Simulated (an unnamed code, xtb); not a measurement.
## Isomers of C2H5O2 in order of energy

7 gas-phase structures of C2H5O2, found in a search over its isomers (lower ones may exist). Each was relaxed with GFN2-xTB; where two conformers were screened, the lower at r2SCAN-D4/def2-SVP is listed:

A. `C[C@H]([O])O`, a doublet
B. `[CH2]OCO`, a doublet
C. `C[C](O)O`, a doublet
D. `CO[CH]O`, a doublet
E. `COC[O]`, a doublet
F. `[O]CCO`, a doublet
G. `O[CH]CO`, a doublet

Problem. Which do you expect lowest at r2SCAN-D4/def2-SVP, and how would the others follow?

Solution. Calculated order at r2SCAN-D4/def2-SVP: C (0.0), A (36.1), G (39.6), D (61.0), B (67.6), E (85.5), F (88.8) kJ/mol. Less than 1 kcal/mol parts A and G; E and F, so the order within those pairs means little.

Energies above the lowest of each column, in kJ/mol; the last columns are at PBE0-D3(BJ)/def2-SVP geometries and were run for some of them only (a dash: not run or not comparable):

```tsv
structure	GFN2-xTB	HF/STO-3G	r2SCAN-D4/def2-SVP	PBE0-D3(BJ)/def2-SVP	CCSD(T)/def2-SVP + ΔMP2/def2-TZVPP
C	0.0	1.9	0.0	0.0	0.0
A	31.5	0.0	36.1	37.8	45.3
G	47.7	58.2	39.6	42.6	39.0
D	29.6	17.4	61.0	63.6	–
B	55.0	48.3	67.6	–	–
E	53.1	14.6	85.5	–	–
F	87.2	4.6	88.8	–	–
```

CCSD(T)/def2-SVP + ΔMP2/def2-TZVPP puts C lowest of those it was run on; HF/STO-3G picks A. CCSD(T)/def2-SVP + ΔMP2/def2-TZVPP orders those it was run on as C (0.0), G (39.0), A (45.3) kJ/mol. Some further structures that were screened fall inside this span and aren't listed. Flexible structures stand in one conformer each, not always the lowest. Frequencies (PBE0-D3(BJ)/def2-SVP) were run for A, C, G alone. Open shells are spin-unrestricted. ΔMP2 is the change of the MP2 energy from the smaller to the larger basis.

Over these structures GFN2-xTB departs from r2SCAN-D4/def2-SVP by 12.7 kJ/mol on average once a common shift is removed. The r2SCAN-D4/def2-SVP energy: about 2 s on a shared host (unnamed code, xtb 6.7.1).

Hardware used for the timed runs behind this: 2 threads of Arm Neoverse V1. The machines were shared with other jobs. The unnamed code was a development build.
